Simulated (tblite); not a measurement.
Q: What does the GFN2-xTB structure of `CC1=C(C)P1N` look like in three dimensions?

A: 
```
atom  x, y, z in Å
C1     2.044   -0.496    0.327
C2     0.726   -0.146   -0.223
C3    -0.544   -0.455   -0.322
C4    -1.623   -1.384    0.045
P5    -0.163    1.074   -1.273
N6    -0.550    2.275   -0.072
H7     2.402    0.304    0.975
H8     2.766   -0.624   -0.479
H9     1.981   -1.419    0.903
H10   -2.405   -0.849    0.583
H11   -1.238   -2.183    0.678
H12   -2.068   -1.817   -0.850
H13   -1.458    2.692   -0.247
H14    0.131    3.028   -0.067
```

Orientation and origin are arbitrary. Atoms count from 1 in this order. The C–C distances run from 1.310 Å (C2=C3, drawn double) to 1.471 Å (C1–C2, drawn single), a spread of 0.161 Å. N6 (nitrogen bonded to P and 2 H) is pyramidal (angles 111.4°, 111.3° and 107.2°, sum 329.9°, 0.38 Å off the plane of its three neighbours). The 3-membered ring C2–C3–P5 has internal angles of 41.7° to 69.2°. P5 (three-coordinate phosphorus) is pyramidal (angles 99.8°, 99.8° and 41.7°, sum 241.4°, 1.11 Å off the plane of its three neighbours).

Bonds between heavy atoms (Å): C1–C2 1.471, C2=C3 1.310, C3–C4 1.470, C3–P5 1.841, P5–N6 1.742, C2–P5 1.839.

Structure optimised with GFN2-xTB, isolated species.

Its GFN2-xTB frequencies are all real (lowest 84 cm⁻¹). One conformer, not necessarily the lowest (C3–P5–N6–H -102° and 139°).

The numbers are calculated, not measured.
